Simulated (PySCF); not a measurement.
Geometries of 2 isomers of C4H5Cl, from PBE0-D3(BJ)/def2-SVP geometry optimisation, gas phase in PySCF 2.14.0. One conformer each, no zero-point energy, no frequencies.

Task: Which is lower in electronic energy at this level?
A.
```xyz
10
angstrom
Cl     2.708   -1.108   -0.162
C      1.566    0.194   -0.108
C      0.265   -0.003   -0.014
C     -0.856   -0.930    0.080
C     -1.075    0.579    0.068
H      2.024    1.184   -0.158
H     -1.009   -1.468    1.022
H     -1.134   -1.500   -0.814
H     -1.379    1.064    1.002
H     -1.505    1.031   -0.833
```
B.
```xyz
10
angstrom
C     -1.504   -0.036   -0.145
C     -0.046    0.112   -0.045
C      1.073    0.745   -0.204
Cl     1.905    2.122   -0.726
C      1.227   -0.606    0.383
H     -1.762   -0.862   -0.828
H     -1.974    0.885   -0.518
H     -1.939   -0.284    0.836
H      1.453   -0.719    1.457
H      1.620   -1.434   -0.232
```

Result: A. That is `ClC=C1CC1`, 12.1 kcal/mol below the other.

```json
{"SMILES": "ClC=C1CC1", "atoms numbered as above": "[Cl:1][CH:2]=[C:3]1[CH2:4][CH2:5]1", "E (Eh)": "-614.97545", "relative (kcal/mol)": "0.0", "relative (kJ/mol)": "0.0", "dipole (D)": "1.80"}
{"SMILES": "CC1=C(Cl)C1", "atoms numbered as above": "[CH3:1][C:2]1=[C:3]([Cl:4])[CH2:5]1", "E (Eh)": "-614.95623", "relative (kcal/mol)": "12.1", "relative (kJ/mol)": "50.5", "dipole (D)": "1.61"}
```

Of two timed runs behind this (PBE0-D3(BJ)/def2-SVP geometry optimisation; inputs of 10 atoms), the shorter needed 8.5 s of wall time and the longer 18 s, on one thread of Arm Neoverse V1 (where recorded). Some hosts were shared with other jobs.
